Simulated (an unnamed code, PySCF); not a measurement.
Molecule: CCl$_{2}$F, net charge 0, doublet state. It need not be the lowest isomer of its formula. 
Geometry from a B3LYP-D3(BJ)/def2-TZVP (unnamed code) optimisation:
```
C
F 1 1.3289
Cl 1 1.7235 2 113.28
Cl 1 1.7235 2 113.28 3 137.42
```
Charge 0, spin multiplicity 2.


Quantity: enthalpy of formation at 298 K (from the atomisation energy, B3LYP-D3(BJ)/def2-TZVP harmonic zero-point and thermal terms from PySCF, and the atoms' enthalpies of formation in the G2/97 table; no spin-orbit terms, and no core term in the frozen-core levels), in kcal/mol. Cores are frozen in the correlated levels unless marked. UHF or UKS for open shells. Spin-orbit coupling is left out. No relativistic terms. The coupled-cluster limit lacks core correlation, which all-electron functionals hold. CBS marks a two-point X^-3 extrapolation of the correlation energy; Hartree-Fock from the larger set. [CCSD(T)-MP2]/basis is that difference in the basis named.

```
level                                                                 program  enthalpy of formation at 298 K (kcal/mol)
-------------------------------------------------------------  --------------  -----------------------------------------
PBE0/6-31G*                                                           unnamed                                      -28.8
TPSSh-D4/def2-TZVPD                                             PySCF + dftd4                                      -28.2
r2SCANh-D4/def2-TZVPD                                         unnamed + dftd4                                      -29.9
PW6B95-D4/def2-TZVPD                                            PySCF + dftd4                                      -29.8
B2GP-PLYP/def2-TZVPD                                                  unnamed                                      -19.0
RI-MP2/cc-pV(T+d)Z                                                    unnamed                                      -28.3
SCS-MP2/cc-pV(T+d)Z                                                   unnamed                                      -15.0
CCSD/cc-pwCVTZ                                                        unnamed                                       -0.8
CCSD(T)/cc-pwCVTZ                                                     unnamed                                      -11.1
RI-MP2/CBS(cc-pV(T+d)Z,cc-pV(Q+d)Z)+[CCSD(T)-MP2]/cc-pV(T+d)Z         unnamed                                      -22.9
```
